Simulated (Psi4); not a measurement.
**P2H4 (diphosphine): B3LYP/6-31G(d) (spherical functions, sweep point 8)**

Aim: the vertical singlet–triplet gap of P2H4 (diphosphine) at B3LYP/6-31G* (spherical functions, sweep point 8), from 2 runs. 

The calculation is run with Psi4 1.11.

4 further runs of the same task are left out: 4 set aside as unsound or not needed.

## (1) The molecule

The species is P2H4 (6 atoms), meant as a singlet with charge 0. As SMILES, `PP`. Geometry: relaxed at PBE0-D4/def2-TZVP. This is one conformer, not always the lowest.

Bond lengths: P1–P2 2.227 Å, P1–H3 1.422 Å, P1–H4 1.422 Å, P2–H5 1.422 Å, P2–H6 1.422 Å. Angles: P1–P2–H5 93.6°, P1–P2–H6 93.6°, P2–P1–H3 93.6°, P2–P1–H4 93.6°, H5–P2–H6 92.0°, H3–P1–H4 92.0°.

## (2) A single-point energy at B3LYP/6-31G(d) (spherical functions, sweep point 8)

File job.in:

```
memory 1600 mb

molecule m {
  P      0.68993901    -1.98194476    -0.15552446
  P     -0.69012798     1.98251168     0.14758761
  H     -0.93919388    -2.87540727     1.78579119
  H     -1.08111232    -2.63219952    -2.06906113
  H      0.95015430     2.88107645    -1.78182276
  H      1.07034088     2.62596342     2.07302956
  units au
  symmetry c1
}

set reference rks
set puream true
set scf_type pk
set dft_radial_points 250
set dft_spherical_points 1202

e_tot, wfn = energy("b3lyp/6-31G*", return_wfn=True)
```

Command:

```
$ psi4 -i job.in -o job.out -n 1
```

job.out:

```text
Psi4 1.11 release

   => Loading Basis Set <=

    Name: 6-31G*
    Role: ORBITAL
    Keyword: BASIS

         ---------------------------------------------------------
                                   SCF
                              RKS Reference
                        1 Threads,   1525 MiB Core
         ---------------------------------------------------------

  ==> Geometry <==

    Molecular point group: c1
    Full point group: C1

    Geometry (in Bohr), charge = 0, multiplicity = 1:

       Center              X                  Y                   Z               Mass
    ------------   -----------------  -----------------  -----------------  -----------------
         P            0.690024835310    -1.982202240930    -0.151919740760    30.973761998420
         P           -0.690042154690     1.982254199070     0.151192329240    30.973761998420
         H           -0.939108054690    -2.875664750930     1.789395909240     1.007825032230
         H           -1.081026494690    -2.632457000930    -2.065456410760     1.007825032230
         H            0.950240125310     2.880818969070    -1.778218040760     1.007825032230
         H            1.070426705310     2.625705939070     2.076634279240     1.007825032230

  Running in c1 symmetry.

  Rotational constants: A =      2.15258  B =      0.19476  C =      0.19342 [cm^-1]
  Rotational constants: A =  64532.86852  B =   5838.88252  C =   5798.62069 [MHz]
  Nuclear repulsion =   88.619053925091251

  Charge       = 0
  Multiplicity = 1
  Electrons    = 34
  Nalpha       = 17
  Nbeta        = 17

  ==> Algorithm <==

  SCF Algorithm Type is PK.
  DIIS enabled.
  MOM disabled.
  Fractional occupation disabled.
  Guess Type is SAD.
  Energy threshold   = 1.00e-06
  Density threshold  = 1.00e-06
  Integral threshold = 1.00e-12

  ==> Primary Basis <==

  Basis Set: 6-31G*
    Blend: 6-31G*
    Number of shells: 24
    Number of basis functions: 44
    Number of Cartesian functions: 46
    Spherical Harmonics?: true
    Max angular momentum: 2

  ==> DFT Potential <==

   => LibXC <=

    Version 7.1.2

   => Composite Functional: B3LYP <=

    B3LYP Hyb-GGA Exchange-Correlation Functional

    Deriv               =              1
    GGA                 =           TRUE
    Meta                =          FALSE

    Exchange Hybrid     =           TRUE
    MP2 Hybrid          =          FALSE

   => Exchange Functionals <=

    0.0800   Slater exchange
    0.7200         Becke 88

   => Exact (HF) Exchange <=

    0.2000               HF

   => Correlation Functionals <=

    0.1900   Vosko, Wilk & Nusair (VWN5_RPA)
    0.8100   Lee, Yang & Parr

   => LibXC Density Thresholds  <==

    XC_HYB_GGA_XC_B3LYP:  1.00E-15

   => Molecular Quadrature <=

    Radial Scheme          =       TREUTLER
    Pruning Scheme         =           NONE
    Nuclear Scheme         =       TREUTLER

    Blocking Scheme        =         OCTREE
    BS radius alpha        =              1
    Pruning alpha          =              1
    Radial Points          =            250
    Spherical Points       =           1202
    Total Points           =        1700292
    Total Blocks           =          11011
    Max Points             =            256
    Max Functions          =             43
    Weights Tolerance      =       1.00E-15

  ==> Integral Setup <==

  Using in-core PK algorithm.
   Calculation information:
      Number of atoms:                   6
      Number of AO shells:              24
      Number of primitives:             70
      Number of atomic orbitals:        46
      Number of basis functions:        44

      Integral cutoff                 1.00e-12
      Number of threads:                 1

  Performing in-core PK
  Using 981090 doubles for integral storage.
  We computed 43757 shell quartets total.
  Whereas there are 45150 unique shell quartets.

  ==> DiskJK: Disk-Based J/K Matrices <==

    J tasked:                  Yes
    K tasked:                  Yes
    wK tasked:                  No
    Memory [MiB]:               28
    Schwarz Cutoff:          1E-12

  Cached 50.0% of DFT collocation blocks in 0.920 [GiB].

  Minimum eigenvalue in the overlap matrix is 6.1198245329E-03.
  Reciprocal condition number of the overlap matrix is 1.4904573866E-03.
    Using symmetric orthogonalization.

  ==> Pre-Iterations <==

  SCF Guess: Superposition of Atomic Densities via on-the-fly atomic UHF (no occupation information).

   -------------------------
    Irrep   Nso     Nmo
   -------------------------
     A         44      44
   -------------------------
    Total      44      44
   -------------------------

  ==> Iterations <==

                        Total Energy        Delta E     RMS |[F,P]|

   @RKS iter SAD:  -684.77555083234233   -6.84776e+02   0.00000e+00
   @RKS iter   1:  -685.03530564395464   -2.59755e-01   5.91293e-03 DIIS/ADIIS
   @RKS iter   2:  -685.05343991791187   -1.81343e-02   4.99857e-03 DIIS/ADIIS
   @RKS iter   3:  -685.08926756713129   -3.58276e-02   4.16205e-04 DIIS/ADIIS
   @RKS iter   4:  -685.08951547734887   -2.47910e-04   5.02804e-05 DIIS
   @RKS iter   5:  -685.08951937645134   -3.89910e-06   6.48045e-06 DIIS
   @RKS iter   6:  -685.08951943534942   -5.88981e-08   9.74053e-07 DIIS
  Energy and wave function converged.

  ==> Post-Iterations <==

   Electrons on quadrature grid:
      Ntotal   =   33.9999999996 ; deviation = -3.737e-10

    Orbital Energies [Eh]
    ---------------------

    Doubly Occupied:

       1A    -77.067299     2A    -77.067274     3A     -6.556362
       4A     -6.556355     5A     -4.717285     6A     -4.717233
       7A     -4.717224     8A     -4.717077     9A     -4.713222
      10A     -4.713151    11A     -0.691226    12A     -0.591976
      13A     -0.417047    14A     -0.370627    15A     -0.346538
      16A     -0.327269    17A     -0.242382

    Virtual:

      18A     -0.008997    19A      0.021670    20A      0.031562
      21A      0.050619    22A      0.109565    23A      0.238119
      24A      0.269376    25A      0.292975    26A      0.304277
      27A      0.324741    28A      0.340873    29A      0.483768
      30A      0.510189    31A      0.566712    32A      0.636359
      33A      0.637560    34A      0.650615    35A      0.658070
      36A      0.685723    37A      0.698453    38A      0.800748
      39A      0.816877    40A      0.876141    41A      0.993334
      42A      1.125265    43A      1.154056    44A      1.176812

    Final Occupation by Irrep:
              A
    DOCC [    17 ]
    NA   [    17 ]
    NB   [    17 ]

  @RKS Final Energy:  -685.08951943534942

   => Energetics <=

    Nuclear Repulsion Energy =             88.6190539250912508
    One-Electron Energy =               -1122.8226726265720572
    Two-Electron Energy =                 387.7923434474482747
    DFT Exchange-Correlation Energy =     -38.6782441813169555
    Empirical Dispersion Energy =           0.0000000000000000
    VV10 Nonlocal Energy =                  0.0000000000000000
    Total Energy =                       -685.0895194353494162

Computation Completed

Properties will be evaluated at   0.000000,   0.000000,   0.000000 [a0]

Properties computed using the SCF density matrix

 Multipole Moments:

 ------------------------------------------------------------------------------------
     Multipole            Electronic (a.u.)      Nuclear  (a.u.)        Total (a.u.)
 ------------------------------------------------------------------------------------

 L = 1.  Multiply by 2.5417464519 to convert [e a0] to [Debye]
 Dipole X            :         -0.0001755            0.0002725            0.0000970
 Dipole Y            :          0.0007402           -0.0008175           -0.0000773
 Dipole Z            :         -0.0097304            0.0114446            0.0017141
 Magnitude           :                                                    0.0017186

 ------------------------------------------------------------------------------------

	total time  =         11 seconds =       0.18 minutes

    Psi4 run time: 0:00:10.69
```

Wall time 11 s (1 thread of AMD EPYC 9R45 (Zen 5), shared host); peak memory 1.3 GiB.

## (3) The triplet

File calc.dat:

```
memory 1600 MB

molecule system {
  0 3
  P      0.68993901    -1.98194476    -0.15552446
  P     -0.69012798     1.98251168     0.14758761
  H     -0.93919388    -2.87540727     1.78579119
  H     -1.08111232    -2.63219952    -2.06906113
  H      0.95015430     2.88107645    -1.78182276
  H      1.07034088     2.62596342     2.07302956
  units bohr
  symmetry c1
}

set {
  basis 6-31G*
  reference uks
  puream true
  scf_type pk
  dft_radial_points 250
  dft_spherical_points 1202
  maxiter 150
}

e_tot = energy("b3lyp")
```

Command:

```
$ psi4 calc.dat calc.out -n 1
```

calc.out:

```text
Psi4 1.11 release

   => Loading Basis Set <=

    Name: 6-31G*
    Role: ORBITAL
    Keyword: BASIS

         ---------------------------------------------------------
                                   SCF
                              UKS Reference
                        1 Threads,   1525 MiB Core
         ---------------------------------------------------------

  ==> Geometry <==

    Molecular point group: c1
    Full point group: C1

    Geometry (in Bohr), charge = 0, multiplicity = 3:

       Center              X                  Y                   Z               Mass
    ------------   -----------------  -----------------  -----------------  -----------------
         P            0.690024835310    -1.982202240930    -0.151919740760    30.973761998420
         P           -0.690042154690     1.982254199070     0.151192329240    30.973761998420
         H           -0.939108054690    -2.875664750930     1.789395909240     1.007825032230
         H           -1.081026494690    -2.632457000930    -2.065456410760     1.007825032230
         H            0.950240125310     2.880818969070    -1.778218040760     1.007825032230
         H            1.070426705310     2.625705939070     2.076634279240     1.007825032230

  Running in c1 symmetry.

  Rotational constants: A =      2.15258  B =      0.19476  C =      0.19342 [cm^-1]
  Rotational constants: A =  64532.86852  B =   5838.88252  C =   5798.62069 [MHz]
  Nuclear repulsion =   88.619053925091251

  Charge       = 0
  Multiplicity = 3
  Electrons    = 34
  Nalpha       = 18
  Nbeta        = 16

  ==> Algorithm <==

  SCF Algorithm Type is PK.
  DIIS enabled.
  MOM disabled.
  Fractional occupation disabled.
  Guess Type is SAD.
  Energy threshold   = 1.00e-06
  Density threshold  = 1.00e-06
  Integral threshold = 1.00e-12

  ==> Primary Basis <==

  Basis Set: 6-31G*
    Blend: 6-31G*
    Number of shells: 24
    Number of basis functions: 44
    Number of Cartesian functions: 46
    Spherical Harmonics?: true
    Max angular momentum: 2

  ==> DFT Potential <==

   => LibXC <=

    Version 7.1.2

   => Composite Functional: B3LYP <=

    B3LYP Hyb-GGA Exchange-Correlation Functional

    Deriv               =              1
    GGA                 =           TRUE
    Meta                =          FALSE

    Exchange Hybrid     =           TRUE
    MP2 Hybrid          =          FALSE

   => Exchange Functionals <=

    0.0800   Slater exchange
    0.7200         Becke 88

   => Exact (HF) Exchange <=

    0.2000               HF

   => Correlation Functionals <=

    0.1900   Vosko, Wilk & Nusair (VWN5_RPA)
    0.8100   Lee, Yang & Parr

   => LibXC Density Thresholds  <==

    XC_HYB_GGA_XC_B3LYP:  1.00E-15

   => Molecular Quadrature <=

    Radial Scheme          =       TREUTLER
    Pruning Scheme         =           NONE
    Nuclear Scheme         =       TREUTLER

    Blocking Scheme        =         OCTREE
    BS radius alpha        =              1
    Pruning alpha          =              1
    Radial Points          =            250
    Spherical Points       =           1202
    Total Points           =        1700292
    Total Blocks           =          11011
    Max Points             =            256
    Max Functions          =             43
    Weights Tolerance      =       1.00E-15

  ==> Integral Setup <==

  Using in-core PK algorithm.
   Calculation information:
      Number of atoms:                   6
      Number of AO shells:              24
      Number of primitives:             70
      Number of atomic orbitals:        46
      Number of basis functions:        44

      Integral cutoff                 1.00e-12
      Number of threads:                 1

  Performing in-core PK
  Using 981090 doubles for integral storage.
  We computed 43757 shell quartets total.
  Whereas there are 45150 unique shell quartets.

  ==> DiskJK: Disk-Based J/K Matrices <==

    J tasked:                  Yes
    K tasked:                  Yes
    wK tasked:                  No
    Memory [MiB]:               28
    Schwarz Cutoff:          1E-12

  Cached 50.0% of DFT collocation blocks in 0.920 [GiB].

  Minimum eigenvalue in the overlap matrix is 6.1198245329E-03.
  Reciprocal condition number of the overlap matrix is 1.4904573866E-03.
    Using symmetric orthogonalization.

  ==> Pre-Iterations <==

  SCF Guess: Superposition of Atomic Densities via on-the-fly atomic UHF (no occupation information).

   -------------------------
    Irrep   Nso     Nmo
   -------------------------
     A         44      44
   -------------------------
    Total      44      44
   -------------------------

  ==> Iterations <==

                        Total Energy        Delta E     RMS |[F,P]|

   @UKS iter SAD:  -684.77555083234233   -6.84776e+02   0.00000e+00
   @UKS iter   1:  -684.86059879013590   -8.50480e-02   6.44677e-03 ADIIS/DIIS
   @UKS iter   2:  -684.87705653801459   -1.64577e-02   5.89659e-03 ADIIS/DIIS
   @UKS iter   3:  -684.92663996641340   -4.95834e-02   4.12089e-04 ADIIS/DIIS
   @UKS iter   4:  -684.92695680294321   -3.16837e-04   1.08604e-04 ADIIS/DIIS
   @UKS iter   5:  -684.92700093490032   -4.41320e-05   2.64156e-05 DIIS
   @UKS iter   6:  -684.92700519256141   -4.25766e-06   9.58525e-06 DIIS
   @UKS iter   7:  -684.92700548539290   -2.92831e-07   2.06695e-06 DIIS
   @UKS iter   8:  -684.92700550269308   -1.73002e-08   5.73265e-07 DIIS
  Energy and wave function converged.

  ==> Post-Iterations <==

   Electrons on quadrature grid:
      Nalpha   =   17.9999999998 ; deviation = -1.830e-10
      Nbeta    =   15.9999999998 ; deviation = -1.666e-10
      Ntotal   =   33.9999999997 ; deviation = -3.496e-10

   @Spin Contamination Metric:   4.764001744E-03
   @S^2 Expected:                2.000000000E+00
   @S^2 Observed:                2.004764002E+00
   @S   Expected:                1.000000000E+00
   @S   Observed:                1.000000000E+00

    Orbital Energies [Eh]
    ---------------------

    Alpha Occupied:

       1A    -77.076860     2A    -77.076826     3A     -6.566293
       4A     -6.566272     5A     -4.730201     6A     -4.729981
       7A     -4.725991     8A     -4.725965     9A     -4.724155
      10A     -4.724076    11A     -0.704904    12A     -0.608731
      13A     -0.424131    14A     -0.377337    15A     -0.359378
      16A     -0.357924    17A     -0.286706    18A     -0.085237

    Alpha Virtual:

      19A      0.005979    20A      0.020753    21A      0.035946
      22A      0.102157    23A      0.226245    24A      0.262691
      25A      0.274224    26A      0.296785    27A      0.306343
      28A      0.320430    29A      0.474264    30A      0.492950
      31A      0.544049    32A      0.607969    33A      0.618431
      34A      0.630785    35A      0.645954    36A      0.663313
      37A      0.685863    38A      0.776566    39A      0.789066
      40A      0.863946    41A      0.985149    42A      1.114504
      43A      1.135980    44A      1.166880

    Beta Occupied:

       1A    -77.072212     2A    -77.072177     3A     -6.561088
       4A     -6.561067     5A     -4.722641     6A     -4.722619
       7A     -4.720116     8A     -4.720085     9A     -4.717324
      10A     -4.717066    11A     -0.679583    12A     -0.581250
      13A     -0.415081    14A     -0.369415    15A     -0.336209
      16A     -0.311811

    Beta Virtual:

      17A     -0.175926    18A      0.016300    19A      0.022005
      20A      0.032667    21A      0.056011    22A      0.113018
      23A      0.248116    24A      0.268687    25A      0.291800
      26A      0.304792    27A      0.326127    28A      0.356512
      29A      0.487176    30A      0.517189    31A      0.581257
      32A      0.644620    33A      0.647378    34A      0.657579
      35A      0.659730    36A      0.688471    37A      0.698418
      38A      0.813456    39A      0.830711    40A      0.879807
      41A      0.995477    42A      1.125899    43A      1.165674
      44A      1.177523

    Final Occupation by Irrep:
              A
    DOCC [    16 ]
    SOCC [     2 ]
    NA   [    18 ]
    NB   [    16 ]

  @UKS Final Energy:  -684.92700550269308

   => Energetics <=

    Nuclear Repulsion Energy =             88.6190539250912508
    One-Electron Energy =               -1122.4311594114278705
    Two-Electron Energy =                 387.5576609400040979
    DFT Exchange-Correlation Energy =     -38.6725609563605559
    Empirical Dispersion Energy =           0.0000000000000000
    VV10 Nonlocal Energy =                  0.0000000000000000
    Total Energy =                       -684.9270055026930777

  UHF NO Occupations:
  HONO-2 :   16  A 1.9990887
  HONO-1 :   17  A 1.0000000
  HONO-0 :   18  A 1.0000000
  LUNO+0 :   19  A 0.0009113
  LUNO+1 :   20  A 0.0008078
  LUNO+2 :   21  A 0.0002603
  LUNO+3 :   22  A 0.0001893

Computation Completed

Properties will be evaluated at   0.000000,   0.000000,   0.000000 [a0]

Properties computed using the SCF density matrix

 Multipole Moments:

 ------------------------------------------------------------------------------------
     Multipole            Electronic (a.u.)      Nuclear  (a.u.)        Total (a.u.)
 ------------------------------------------------------------------------------------

 L = 1.  Multiply by 2.5417464519 to convert [e a0] to [Debye]
 Dipole X            :         -0.0003828            0.0002725           -0.0001103
 Dipole Y            :          0.0009792           -0.0008175            0.0001617
 Dipole Z            :         -0.0109467            0.0114446            0.0004979
 Magnitude           :                                                    0.0005349

 ------------------------------------------------------------------------------------

	total time  =         22 seconds =       0.37 minutes

    Psi4 run time: 0:00:21.77
```

Run time: 23 s. Hardware: 1 thread of AMD EPYC 9R45 (Zen 5), shared host; peak memory 1.3 GiB.

## (4) Summary of results

Level: B3LYP/6-31G* (spherical functions, sweep point 8).

| quantity | value |
| --- | --- |
| singlet: total energy | -685.08952 Eh |
| singlet: dipole moment | 0.00 D |
| singlet: HOMO energy | -6.60 eV |
| singlet: LUMO energy | -0.24 eV |
| singlet: HOMO–LUMO gap | 6.35 eV |
| triplet: total energy | -684.92701 Eh |
| triplet: dipole moment | 0.00 D |
| triplet: HOMO energy (highest over α and β) | -2.32 eV |
| triplet: ⟨S²⟩ | 2.005 |
| vertical energy of the triplet above the singlet | 4.422 eV |

**Reading.** At this shape the triplet lies 4.42 eV (102 kcal/mol) above the singlet.
